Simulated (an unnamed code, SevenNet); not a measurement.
Lattice constant a (Å) of 25 elemental solids other than molecular ones, computed with the machine-learned potential SevenNet-l3i5 (trained on PBE and PBE+U data) and with PBE (plane waves, PAW; the unnamed code). The set holds measured phases with no doubt noted on the run or the magnetic state but for the caveats below. 20 more of the class have both values but aren't in it, for one of these reasons: built or high-temperature cells, doubts on the run or the magnetic state, unlike cells, values of zero, layered or molecular crystals, cells that aren't cubic. Solids without a value at one level (not run, failed, or a magnetic order lost), or held back for tests, aren't counted.

All rows, in order of the shift (worked out from unrounded values):

| solid | SevenNet-l3i5 | PBE | shift (%) |
|---|---|---|---|
| bcc Ba | 5.058 | 5.021 | -0.73 |
| fcc Rh | 3.848 | 3.830 | -0.46 |
| fcc Ag | 4.165 | 4.147 | -0.43 |
| bcc Fe | 2.843 | 2.831 | -0.41 |
| bcc Mo | 3.171 | 3.161 | -0.34 |
| bcc Nb | 3.321 | 3.310 | -0.32 |
| fcc Pd | 3.955 | 3.943 | -0.29 |
| fcc Au | 4.170 | 4.158 | -0.29 |
| fcc Pt | 3.977 | 3.970 | -0.17 |
| bcc W | 3.189 | 3.184 | -0.17 |
| fcc Ir | 3.876 | 3.871 | -0.14 |
| bcc Ta | 3.322 | 3.319 | -0.08 |
| fcc Ca | 5.529 | 5.526 | -0.05 |
| bcc V | 2.997 | 2.997 | 0.00 |
| fcc Sr | 6.029 | 6.030 | +0.01 |
| diamond | 3.571 | 3.572 | +0.02 |
| fcc Pb | 5.039 | 5.040 | +0.03 |
| grey tin (α-Sn) | 6.654 | 6.655 | +0.03 |
| fcc Al | 4.038 | 4.040 | +0.03 |
| diamond-structure Si | 5.467 | 5.470 | +0.06 |
| fcc Ni | 3.512 | 3.519 | +0.19 |
| diamond-structure Ge | 5.750 | 5.761 | +0.20 |
| bcc Na | 4.188 | 4.197 | +0.22 |
| bcc Li | 3.426 | 3.435 | +0.24 |
| fcc Cu | 3.613 | 3.629 | +0.45 |

The shift from SevenNet-l3i5 to PBE has a median of -0.05 %, and eight in ten lie between -0.42 % and +0.21 %; PBE is the larger in 11 of 25.

The unnamed code's runs of these crystals have no spin polarisation, but for bcc Fe, fcc Ni.

Density-functional runs with spin start from parallel moments for bcc Fe, parallel moments for fcc Ni.

Spin–orbit coupling is left out, also for the solids with elements from indium on (bcc Ta, fcc Pt, bcc Ba, grey tin (α-Sn), bcc W, fcc Ir, fcc Pb, fcc Au); its size isn't shown.

Caveats: the gap of the solid is closed in this run (PBE: diamond-structure Ge). The unnamed code's density-functional and Hartree–Fock values are scalar-relativistic unless marked +SOC, with PAW data made under PBE.
